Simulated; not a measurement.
in.yaml

```yaml
crystal:
  periodic: [false, false, false]
  atoms:
    - {symbol: B, position_ang: [0.000000, 0.000000, 0.000000]}
    - {symbol: O, position_ang: [0.000000, 0.000000, 1.403204]}
basis:
  gaussian: {orbitals: cc-pVDZ}
magnetization: {spin_polarized: false, initial_magnetization: 1}
correlation: {method: ccsdt_q, electrons: outside_noble_gas}
accuracy: high
```

```sh
$ dft run in.yaml --threads 1 --pin off --events-out ev --progress --plain --max-ram 2393MiB
```

Log:

```
514 factors; integrals over basis functions are off by at most 3.1e-9 eV
mean field evaluation 1: about -2702.2740 eV, gradient 3.8e1 eV
mean field evaluation 2: about -2702.2756 eV, gradient 3.8e1 eV
mean field evaluation 4: about -2706.2292 eV, gradient 3.9e0 eV
mean field evaluation 8: about -2706.5468 eV, gradient 5.1e-1 eV
mean field evaluation 16: about -2706.5526 eV, gradient 7.4e-9 eV
mean field evaluation 32: about -2706.0125 eV, gradient 3.8e-8 eV
mean field evaluation 64: about -2706.0123 eV, gradient 2.3e-1 eV
mean field -2706.55260242 eV, -99.4639735718 hartree, gradient 7.4e-9 eV, S^2 0.750000; 4 other end points of the search recorded, 0 dependent functions left out
mean field evaluation 96: about -2706.3886 eV, gradient 2.7e0 eV
mean field evaluation 128: about -2705.8155 eV, gradient 4.6e0 eV
mean field evaluation 160: about -2701.9071 eV, gradient 6.2e-1 eV
determinant -2706.55260242 eV, -99.4639735718 hartree, with singles and doubles -2713.85235728 eV, -99.7322346148 hartree
determinant -2706.01250605 eV, -99.4441253960 hartree, with singles and doubles -2712.24569024 eV, -99.6731906903 hartree
2 core orbitals not correlated: weight in the atoms' cores, before any rotation towards them, 1.000 or more for the frozen orbitals, at most 0.000 for the correlated occupied ones
reference -2706.55260242 eV, -99.4639735718 hartree; 5, 4 occupied and 21, 22 virtual orbitals, 514 factors
second order -7.31995466 eV of doubles, -0.03139866 eV of singles
...
cycle  23  -7.73784675 eV  change    4.7e-7 eV  update   2.1e-7
cycle  24  -7.73784676 eV  change   -1.6e-8 eV  update   9.0e-8
cycle  25  -7.73784687 eV  change   -1.0e-7 eV  update   4.4e-8
cycle  26  -7.73784685 eV  change    1.4e-8 eV  update   2.6e-8
cycle  27  -7.73784689 eV  change   -4.2e-8 eV  update   1.5e-8
cycle  28  -7.73784691 eV  change   -1.8e-8 eV  update   8.2e-9
cycle  29  -7.73784693 eV  change   -1.4e-8 eV  update   4.3e-9
cycle  30  -7.73784693 eV  change   -1.9e-9 eV  update   2.4e-9
cycle  31  -7.73784693 eV  change   -1.3e-9 eV  update   1.8e-9
cycle  32  -7.73784693 eV  change  -3.1e-10 eV  update  8.3e-10
perturbative correction -0.01806397 eV, -0.0006638385 hartree
Total energy: -2714.30851332 eV, -99.7489980401 hartree
```

The T1 diagnostic is 0.046.

Ran on 1 thread of Arm Neoverse V2, shared host: 7 s wall, 0.17 GiB peak host memory.
